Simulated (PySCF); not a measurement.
Species: N-ethylacetamide, C₄H₉NO.
Atom-mapped SMILES: `[CH3:1][CH2:2][NH:3][C:4]([CH3:5])=[O:6]` (hydrogens: H7, H8, H9 on C1; H10, H11 on C2; H12 on N3; H13, H14, H15 on C5)

Level: wB97X-D/pcSseg-2 in PySCF, non-relativistic, on one gas-phase PBE0-D3(BJ)/def2-TZVP geometry that isn't relaxed in the solvent. The solvent is an IEF-PCM continuum (van der Waals radii × 1.2). Specific hydrogen bonds and non-electrostatic terms are outside this model.

Gas phase at wB97X-D/pcSseg-2: HOMO -9.10 eV, LUMO 1.98 eV, dipole 3.81 D.

Q: What does the continuum do to the energy, the frontier levels and the dipole at wB97X-D/pcSseg-2 in chloroform?

A: 
```csv
solvent,ε,E(solvent) − E(gas) (kJ/mol),polarisation term (kJ/mol),distortion of the solute (kJ/mol),HOMO (eV),LUMO (eV),dipole (D)
chloroform,4.711,-25.32,-29.78,4.46,-9.19,2.28,4.81
```

The polarisation term is half the interaction of the solute with the surface charges that it induces; the rest is the cost of distorting the solute's density. The sum is the electrostatic part of solvation alone.

Q: Which radius a makes the point-dipole formula ΔE = −[(ε − 1)/(2ε + 1)]·μ²/a³ give the value in chloroform, with the gas-phase dipole?

A: μ = 1.498 au and |ΔE| = 0.00964 Eh give a = 2.31 Å; the farthest nucleus lies 3.24 Å from the centroid of the nuclei, so such a sphere wouldn't even hold the nuclei. The formula assumes a rigid point dipole at the centre of a sphere.

Shape of the structure used: `[CH3:1][CH2:2][NH:3][C:4]([CH3:5])=[O:6]`: C1–C2–N3–C4 -82°, C2–N3–C4–C5 175°.

The pairwise dispersion term of wB97X-D wasn't added to the energies; at a given geometry it leaves orbitals and properties as they are.

Cost: of two timed runs behind this (wB97X-D/pcSseg-2 NMR shielding; inputs of 15 atoms), the shorter took 64 s of wall time and the longer 66 s, on one thread of Arm Neoverse V1. The hosts were shared, so the times are rough.
